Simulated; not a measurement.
## What a trial cell of ZrH relaxes into

Computed with DFT PBE, scalar-relativistic, plane waves, PAW. Cutoff 420 eV, Γ-centred k mesh, Gaussian smearing, no spin polarisation in the final step.

The start puts ZrH on the sites of a reported ScGa cell (Cmcm, No. 63), with Zr in place of Sc, H in place of Ga, at a guessed volume.

```
Zr H
1.0
     1.79051   -4.54306    0.00000
     1.79051    4.54306    0.00000
     0.00000    0.00000    3.46795
Zr H
2 2
Direct
  0.86200 0.13800 0.75000
  0.13800 0.86200 0.25000
  0.58300 0.41700 0.75000
  0.41700 0.58300 0.25000
```

Cell and atoms relax at zero pressure; the relaxation can't lower the symmetry of the start. After a coarse first stage the cell is made exact in the group found at 0.06 Å.

The zero of energy is the elements' standard structures at the same level (H₂ as a molecule); no fitted shifts are applied.

(1) Describe the relaxed structure.

(2) What are its volume, energy, density and gap?

Results:

(1) It keeps Cmcm (No. 63), but not the shape of the type it started on. Conventional cell: a = 3.004 Å, b = 10.977 Å, c = 3.083 Å. Zr has 5 H at 2.14–2.20 Å; around H lie 5 Zr at 2.14–2.20 Å.

```xyz
4
Lattice="1.5019 -5.4885 0.0000 1.5019 5.4885 0.0000 0.0000 0.0000 3.0834" Properties=species:S:1:pos:R:3 pbc="T T T"
Zr    1.5019   -4.0423    2.3125
Zr    1.5019    4.0423    0.7708
H     1.5019   -1.9007    2.3125
H     1.5019    1.9007    0.7708
```

(2) The volume per atom is 12.71 Å³. The density is 6.03 g/cm³. The energy over the elements is -0.26 eV/atom and the gap on the 16×16×16 mesh is 0 eV (a metal).

The final run used a 16×16×16 mesh on its 4-atom cell and 0.10 eV smearing. The k mesh leaves about 4 meV/atom of noise in metals. A structure relaxed within its symmetry needn't be a true minimum. The steps took roughly 5 core-minutes in all.